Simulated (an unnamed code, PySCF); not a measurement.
Wanted: the gas-phase enthalpy of formation of c1cnccn1 [pyrazine] at 298 K. Reaction (SMILES): c1cnccn1 [pyrazine] + 4 C (CH4) + 2 N (NH3) -> C=C (C2H4) [ethene] + 2 C=N (CH3N) + CC (C2H6) [ethane] + 2 CN (CH5N) [methanamine]; bond separation energy.

Each molecule is optimised on its own at B3LYP-D3(BJ)/def2-TZVP (unnamed code). Cores are frozen in the correlated levels unless marked. Open shells are spin-unrestricted. No spin-orbit coupling. Non-relativistic. CBS marks a two-point X^-3 extrapolation of the correlation energy; Hartree-Fock from the larger set. The bracket is a focal-point correction in the basis named. Unstable Hartree-Fock reference: c1cnccn1. Thermal terms are rigid-rotor harmonic-oscillator values from B3LYP-D3(BJ) frequencies (PySCF) at 298.15 K and 1 atm. 1 Eh = 627.5095 kcal/mol. PBE is always shown; the other two functionals were drawn at random. The atomisation route leaves out scalar relativity and anharmonic zero-point terms, the atoms' spin-orbit terms, and in the frozen-core level the core correlation. Atomic data: G2/97 table in ASE.

Tabulated enthalpies of formation of the partners: C (CH4) -17.8 kcal/mol, ATcT 1.112; C=C (C2H4) 12.6 kcal/mol, ATcT 1.112; C=N (CH3N) 21.2 kcal/mol, ATcT 1.112; CC (C2H6) -20.0 kcal/mol, ATcT 1.112; CN (CH5N) -5.0 kcal/mol, ATcT 1.112; N (NH3) -10.9 kcal/mol, ATcT 1.112. G2/97 and CRC values are older and not checked against later work.

```
level                                                       computed ΔH of the reaction (kcal/mol)  ΔHf by atomisation and measured atoms (kcal/mol)
----------------------------------------------------------  --------------------------------------  ------------------------------------------------
PBE/def2-TZVPD (unnamed code)                                                                       72.3                                              -2.9
r2SCAN-D4/def2-TZVPD (unnamed code + dftd4)                                                         76.1                                              43.4
wB97X-V/def2-TZVPD (unnamed code)                                                                   67.5                                              44.5
RI-MP2/CBS(cc-pVTZ,cc-pVQZ)+[CCSD(T)-MP2]/cc-pVTZ (unnamed code)                                    67.8                                              53.2
```

Derive ΔHf from the reaction at each level, and compare how far the levels part by the two routes.


The partners sum to 118.0 kcal/mol (products minus other reactants), so ΔHf = (118.0 - ΔH):
- PBE/def2-TZVPD: 45.7; errors -1.2 by the reaction, -49.8 by atomisation
- r2SCAN-D4/def2-TZVPD: 41.9; errors -5.0 by the reaction, -3.5 by atomisation
- wB97X-V/def2-TZVPD: 50.5; errors +3.6 by the reaction, -2.4 by atomisation
- RI-MP2/CBS(cc-pVTZ,cc-pVQZ)+[CCSD(T)-MP2]/cc-pVTZ: 50.2; errors +3.3 by the reaction, +6.3 by atomisation
All levels span 8.6 kcal/mol by the reaction and 56.1 by atomisation; without PBE they span 8.6 and 9.8. The errors are against the measured 46.9 kcal/mol (CRC Handbook).
